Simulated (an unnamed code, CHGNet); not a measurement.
**α-phase S: volume per atom by level of theory**

No measured value is used here.

```csv
level (code),value (Å³/atom)
CHGNet 0.3.0 (CHGNet),59.37
LDA (unnamed code),22.48
PBE (unnamed code),…
PBEsol (unnamed code),26.23
PBE-D3(BJ) (unnamed code),…
PBE-D4 (unnamed code),…
rVV10 (unnamed code),25.32
r²SCAN-D4 (unnamed code),25.61
r²SCAN+rVV10 (unnamed code),25.08
```

Fill in the missing entries.


- PBE (unnamed code), value (Å³/atom): 38.54
- PBE-D3(BJ) (unnamed code), value (Å³/atom): 24.96
- PBE-D4 (unnamed code), value (Å³/atom): 24.76

CHGNet 0.3.0: the cell swelled to more than twice its starting volume, so its value no longer describes the packing of α-sulfur. CHGNet 0.3.0, LDA, PBE, PBEsol, PBE-D3(BJ), PBE-D4, rVV10, r²SCAN-D4, r²SCAN+rVV10: the relaxation could not lower the start's symmetry, so the cell can be a saddle point above a distorted one. The unnamed code's density-functional and Hartree–Fock values are scalar-relativistic unless marked +SOC, with PAW data made under PBE.

Machine-learned potentials (CHGNet 0.3.0) are trained on DFT data, which may include these solids.
